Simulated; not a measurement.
Job for the program: R-CCSD(T)/aug-cc-pV(D+d)Z on CH2O2 (SMILES O=CO) with ghost functions. Files ending in .json are basis or fitting sets from the Basis Set Exchange.

Input:
```yaml
crystal:
  periodic: [false, false, false]
  atoms:
    - {symbol: O, position_ang: [1.12679605, -0.20599541, 2.58091528]}
    - {symbol: C, position_ang: [0.23637730, -0.07718064, 3.38703659]}
    - {symbol: O, position_ang: [-1.02757544, 0.22407504, 3.11447779]}
    - {symbol: H, position_ang: [0.37877713, -0.19888074, 4.46641078]}
    - {symbol: H, position_ang: [-1.14454484, 0.33084237, 2.14873161]}
basis:
  gaussian:
    orbitals: aug-cc-pV_D+d_Z.json
    ghost_atoms:
      - {symbol: Cl, position_ang: [-0.27068733, 0.32754095, -0.09807415]}
      - {symbol: H, position_ang: [0.58689984, 0.05791804, 0.85843757]}
magnetization: {spin_polarized: false}
correlation: {method: ccsd_t, electrons: outside_noble_gas}
scf: {lower_state_search: off}
```

### Question
Predict the final total energy.

### Answer
-189.3561 hartree (reference determinant -188.7970, T1 diagnostic 0.018).

### Question
How many basis functions does it have, and what does it roughly cost on one machine?

### Answer
128 functions; roughly 22 core-seconds.
